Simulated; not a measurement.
A nudged elastic band was laid between two geometries of H2S + H4OSi (9 atoms, charge 0, multiplicity 1).

Method: RKS PBE-D4/def2-SVP.

```yaml
movable_images: 9
climbing_image: yes
spring: 5.0 eV/Å²
optimiser: quadratic models (default)
start_path: through a guess of the saddle point
force_threshold: 0.03 eV/Å
iteration_limit: 60
end_points: relaxed
```

First end point:

```xyz
9
Properties=species:S:1:pos:R:3
Si -0.047 0.277 0.880
H 0.894 -0.765 0.322
H 0.115 1.540 0.071
H -1.458 -0.216 0.829
O 0.252 0.553 2.518
H -0.551 -1.721 -2.173
S -0.821 -0.409 -2.420
H 1.136 0.908 2.716
H 0.480 -0.166 -2.744
```

Last end point:

```xyz
9
Properties=species:S:1:pos:R:3
Si -0.797 0.858 0.383
H 2.054 -1.915 -0.200
H -0.043 2.095 -0.026
H -2.124 1.188 0.983
O 0.004 -0.022 1.563
H 1.338 -1.750 -0.434
S -1.166 -0.265 -1.441
H 0.825 -0.454 1.263
H -0.092 0.265 -2.091
```

Task: Which bonds break or form, and what moves?

Result: Bonds broken: Si1–H2, H6–S7. Bonds formed: Si1–S7, H2–H6. H2S + H4OSi becomes H2 + H4OSSi.

Task: Give the energies along the band, and the barrier.

Result: The run converged. The highest image is number 5 of 0 to 10, 1.52 eV above the first end and 1.95 eV above the last; the last end lies 0.43 eV below the first. A vibrational analysis at the climbing image gives one clearly imaginary mode, 931i cm⁻¹: a first-order saddle point. The orbitals stay closed-shell, which can raise the energy where a bond breaks towards radicals; this wasn't checked here.

```json
{"image": "0", "path coordinate (Å)": "0.00", "energy (eV)": "0.00", "Si1–H2 (Å)": "1.51", "H6–S7 (Å)": "1.36", "Si1–S7 (Å)": "3.46"}
{"image": "1", "path coordinate (Å)": "0.76", "energy (eV)": "0.00", "Si1–H2 (Å)": "1.51", "H6–S7 (Å)": "1.36", "Si1–S7 (Å)": "3.48"}
{"image": "2", "path coordinate (Å)": "1.53", "energy (eV)": "0.03", "Si1–H2 (Å)": "1.51", "H6–S7 (Å)": "1.36", "Si1–S7 (Å)": "3.55"}
{"image": "3", "path coordinate (Å)": "2.29", "energy (eV)": "0.14", "Si1–H2 (Å)": "1.51", "H6–S7 (Å)": "1.37", "Si1–S7 (Å)": "3.48"}
{"image": "4", "path coordinate (Å)": "3.05", "energy (eV)": "0.63", "Si1–H2 (Å)": "1.54", "H6–S7 (Å)": "1.39", "Si1–S7 (Å)": "3.04"}
{"image": "5", "path coordinate (Å)": "3.82", "energy (eV)": "1.52", "Si1–H2 (Å)": "1.76", "H6–S7 (Å)": "1.66", "Si1–S7 (Å)": "2.57"}
{"image": "6", "path coordinate (Å)": "4.48", "energy (eV)": "0.66", "Si1–H2 (Å)": "2.21", "H6–S7 (Å)": "2.10", "Si1–S7 (Å)": "2.32"}
{"image": "7", "path coordinate (Å)": "5.15", "energy (eV)": "-0.05", "Si1–H2 (Å)": "2.74", "H6–S7 (Å)": "2.41", "Si1–S7 (Å)": "2.21"}
{"image": "8", "path coordinate (Å)": "5.81", "energy (eV)": "-0.35", "Si1–H2 (Å)": "3.27", "H6–S7 (Å)": "2.69", "Si1–S7 (Å)": "2.18"}
{"image": "9", "path coordinate (Å)": "6.48", "energy (eV)": "-0.43", "Si1–H2 (Å)": "3.78", "H6–S7 (Å)": "3.02", "Si1–S7 (Å)": "2.18"}
{"image": "10", "path coordinate (Å)": "7.15", "energy (eV)": "-0.43", "Si1–H2 (Å)": "4.02", "H6–S7 (Å)": "3.08", "Si1–S7 (Å)": "2.17"}
```

Task: What is the geometry of the highest image?

Result: 
```xyz
9
Properties=species:S:1:pos:R:3
Si -0.283 0.357 0.410
H 1.122 -0.640 0.043
H 0.313 1.545 -0.288
H -1.759 0.507 0.626
O 0.116 0.113 2.033
H 0.576 -0.931 -0.779
S -0.784 -0.965 -1.737
H 1.061 -0.070 2.191
H -0.361 0.085 -2.498
```

Task: What are the harmonic wavenumbers there?

Result: 931i, 98, 245, 303, 392, 487, 548, 716, 723, 811, 843, 884, 936, 963, 1177, 1359, 1755, 2165, 2181, 2616, 3719 cm⁻¹.

The run took 2.4 min on 2 threads of Arm Neoverse V2, with other jobs on the host, peak memory 0.14 GiB.
